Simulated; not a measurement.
## Ligand exchange: C4H9F + NaOH → C4H10O + NaF

Species: C4H9F `CC(C)CF`, singlet; NaOH `[OH][Na]`, singlet; C4H10O `CC(C)CO`, singlet; NaF, singlet. The partners trade F for OH: C–F and Na–OH bonds give way to C–OH and Na–F.

Shapes, held fixed at every level: PBE0-D4/def2-TZVP. Flexible molecules stand in one conformer, not always the lowest. Programs: an electronic-structure code. Electronic energies: no zero-point or thermal term.

| level | kind | ΔE (kJ/mol) | less CCSD(T)/def2-TZVPP | core time (sum over the molecules) |
| --- | --- | --- | --- | --- |
| HF/def2-TZVPP | Hartree–Fock | -64.9 | +3.4 | – |
| PBE-D4/def2-TZVPP | GGA | -73.1 | -4.8 | 20 s |
| r2SCAN-D4/def2-TZVPP | meta-GGA | -68.1 | +0.2 | 30 s |
| B3LYP-D4/def2-TZVPP | global hybrid | -69.6 | -1.3 | 33 s |
| wB97M-V/def2-TZVPP | range-separated hybrid | -68.7 | -0.4 | 69 s |
| MP2/def2-TZVPP | perturbation theory | -70.2 | -1.9 | – |
| CCSD(T)/def2-TZVPP | coupled cluster or CI | -68.3 | 0.0 | 19 min |

The highest level, CCSD(T)/def2-TZVPP, gives ΔE = -68.3 kJ/mol; the levels span -73.1 to -64.9. The column of differences is taken from that level and isn't an error. No measured value is set beside it here. Correlated rows may include outer-core shells of Na, which these sets cover unevenly. Core time is wall time times threads, on shared x86 and Arm servers, and rough.

Run times: 22 timed runs behind this (inputs of 2 to 15 atoms) took 0.4 s to 6.7 min of wall time each (median 2.7 s), on 2 to 4 threads of various AMD EPYC, Arm Neoverse and Intel Xeon processors (where recorded). Some hosts were shared, so the times are rough. The program was a development build.
